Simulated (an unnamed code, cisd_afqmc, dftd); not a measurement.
Barrier from HS (SMILES [SH], doublet) + HO (SMILES [OH], doublet) to the saddle point below; geometries are wB97X-D3(BJ)/def2-SVP stationary points, and the saddle point found need not be the lowest.
```xyz
4

S      0.4183     0.3122     0.6900
H     -0.2657    -0.6459    -0.1487
H     -0.4965     1.2747     0.4675
O     -0.7414    -0.7029    -1.4199
```
Charge 0, spin multiplicity 3.

Quantity: barrier height (electronic, no zero-point energy), in kcal/mol. Open shells are spin-unrestricted; no spin-orbit coupling. Cores are frozen in correlated methods. Rows without X2C or -DK are non-relativistic. The Monte Carlo rows (phaseless AFQMC, CISD trial, step 0.005/hartree) carry one-sigma bars that omit the constraint's bias. Outlying blocks are dropped, and bars are widened where a walk drifts. Over all cases where full CI ran beside it in this data, AFQMC minus full CI had a median of +0.1 mEh and passed +0.4 mEh in a tenth of the cases. CBS(X,Y): correlation extrapolated as X^-3, Hartree-Fock from the larger set. A bracket is a step between two methods taken in the basis named. Functionals run without relativity, which enters their misses. Double hybrids freeze cores in their MP2 part. '+ core + X2C': CCSD(T) terms for core correlation (cc-pwCVTZ, 1s frozen past Ne) and scalar relativity (cc-pVTZ-DK). The UHF reference of H2OS (saddle point or complex, triplet) is spin-contaminated (<S^2> up to 0.04 over the pure value in the sets run).

```tsv
level	program	barrier height (kcal/mol)
HF/cc-pV(T+d)Z	unnamed code	24.4
B3LYP-D3(BJ)/def2-TZVPD	unnamed code + dftd3	12.4
PBE0-D3(BJ)/def2-TZVPD	unnamed code + dftd3	12.3
PBE0/def2-TZVPD	unnamed code	12.9
r2SCANh/def2-TZVPD	unnamed code	12.1
B2PLYP/def2-TZVPD	unnamed code	17.4
MP2/CBS(cc-pV(T+d)Z,cc-pV(Q+d)Z)	unnamed code	23.0
CCSD/cc-pV(D+d)Z	unnamed code	18.0
CCSD/cc-pV(T+d)Z	unnamed code	20.4
CCSD/cc-pV(Q+d)Z	unnamed code	20.7
CCSD(T)/cc-pV(T+d)Z	unnamed code	18.3
AFQMC/CISD/cc-pV(D+d)Z	cisd_afqmc	16.1 ± 0.2
AFQMC/CISD/cc-pV(T+d)Z	cisd_afqmc	18.3 ± 0.2
CCSD(T)/CBS(cc-pV(T+d)Z,cc-pV(Q+d)Z) + [AFQMC/CISD - CCSD(T)]/cc-pV(D+d)Z + core + X2C	unnamed code + cisd_afqmc	17.7 ± 0.2
```

The unnamed code is a first-principles code.
